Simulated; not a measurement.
Reactions of `C=C=CCC`.

Computed with an electronic-structure code on PBE0-D4/def2-TZVP structures; ΔE is electronic, products minus reactants. CCSD(T)/CBS adds triple-zeta CCSD(T) − MP2 to the extrapolated MP2 energy (def2 sets, frozen cores). This one scheme is used for every species, atoms too. DFT in def2-TZVPP. No spin–orbit coupling; open shells (•) take unrestricted orbitals. Spin–orbit coupling would lower the free atoms: a little for C. Each species was taken in one conformer, which may not be the lowest.

```tsv
reaction	B97M-V (kJ/mol)	B2PLYP (kJ/mol)	LDA (SPW92) (kJ/mol)	PBE0-D4 (kJ/mol)
`C=C=CCC` → 5 C• + 8 H•	5434	5378	6172	5471
`C=C=CCC` → `C=C=CC` + `[CH2]` (triplet)	434	425	507	432
`C=C=CCC` + H–F → `C=C=CCF` + CH₄	22	27	32	34
`C=C=CCC` + H₂S → `C=C=CS` + `CC`	11	11	11	11
```

(1) Give the CCSD(T)/CBS values in the same order. (An estimate is asked.)

Largest T1 diagnostic: 0.013, for `C=C=CS`.

Results:

(1) Computed: 5405, 436, 42, 16 kJ/mol.

Wall-clock times of runs on species here: PBE0-D4/def2-TZVP vibrational analysis (9 runs), 1.2 s to 2.4 min each. They ran on 2 to 4 threads of various AMD EPYC, Arm Neoverse and Intel Xeon processors (where recorded). Some shared hosts; development build.
